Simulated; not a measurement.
Ideal-gas functions of AlH5OSi, SMILES `O[SiH2][AlH2]` at 298.15 K and 1 bar, from a frequency run at PBE0-D4/def2-TZVP.

Molar mass 76.11 g/mol, point group Cs (symmetry number 1), electronic degeneracy 1, moments of inertia 30.421, 156.324, 181.082 u Å². Harmonic wavenumbers (cm⁻¹, unscaled): 75, 144, 233, 361, 367, 433, 582, 736, 755, 794, 845, 941, 953, 1905, 1922, 2147, 2151, 3908.

Use S(trans) = R[1.5 ln M + 2.5 ln T − 1.1517]; rotational temperatures θ = 24.2544 K / I; S(rot) = R[ln(√π/σ · √(T³/θAθBθC)) + 1.5]; for each mode x = 1.438777 ν̃/T, S = R[x/(eˣ − 1) − ln(1 − e⁻ˣ)] and H = RT x/(eˣ − 1); 1 cm⁻¹ = 0.0119627 kJ/mol; R = 8.31446 J/(mol·K).

By hand: the entropy, in J/(mol·K).

Translation 162.9. Rotation: θ = 0.7973, 0.1552, 0.1339 K, giving 105.3. Vibration, mode by mode: 16.81, 11.51, 7.76, 4.68, 4.57, 3.55, 2.02, 1.11, 1.03, 0.89, 0.73, 0.50, 0.47, 0.01, 0.01, 0.00, 0.00, 0.00, in all 55.6. Electronic 0.0. Sum 323.8 J/(mol·K).

By hand: H − E and G − E in kJ/mol, counted from the electronic energy.

Zero-point energy ½ × 19252 × 0.0119627 = 115.2; thermal vibration 9.2; translation, rotation and pV give 4 RT = 9.9. H − E = 134.3 kJ/mol, and G − E = 134.3 − 298.15 × 323.8/1000 = 37.8 kJ/mol.

Vibration gives 17 % of the entropy, 28.3 J/(mol·K) of it from the modes under 150 cm⁻¹: soft modes count most, and the harmonic formula is weakest for them. The sum counts one conformer and one mirror image; others add a mixing term.

Wall-clock times of runs on this molecule (8 atoms): PBE0-D4/def2-TZVP relaxation, 29 s; PBE0-D4/def2-TZVP vibrational analysis, 1.9 min. They ran on 2 threads of Arm Neoverse N1. The hosts were shared, so the times are rough. The program was a development build.
